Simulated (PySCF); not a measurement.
Compound: tolan, C14H10.
Atom-mapped SMILES: `[C:1](#[C:2][c:3]1[cH:4][cH:5][cH:6][cH:7][cH:8]1)[c:9]1[cH:10][cH:11][cH:12][cH:13][cH:14]1` (hydrogens: H15 on C4; H16 on C5; H17 on C6; H18 on C7; H19 on C8; H20 on C10; H21 on C11; H22 on C12; H23 on C13; H24 on C14)

The closed-shell ground state was solved at several levels (PySCF, density fitting, gas phase, non-relativistic). Geometry: PBE0-D3(BJ)/def2-SVP; no solvent, vibrations or thermal averaging. The dipole stays under 0.02 D at every level.

```
         level  basis functions  HOMO (eV)  LUMO (eV)  gap (eV)
PBE0/def2-SVPD              360      -6.29      -1.54      4.75
 PBE0/pcSseg-1              288      -6.31      -1.54      4.77
B3LYP/pcSseg-1              288      -6.09      -1.66      4.43
```

(1) What might B3LYP/pcJ-1 (478 basis functions) give for the same quantities?

Results:

(1) HOMO -6.08 eV, LUMO -1.65 eV, gap 4.43 eV.

Time and hardware: 4 timed runs behind this (inputs of 24 atoms) took 61 s to 2.7 min of wall time each, on 2 threads of Intel Xeon Platinum 8259CL. The hosts were shared with other jobs.
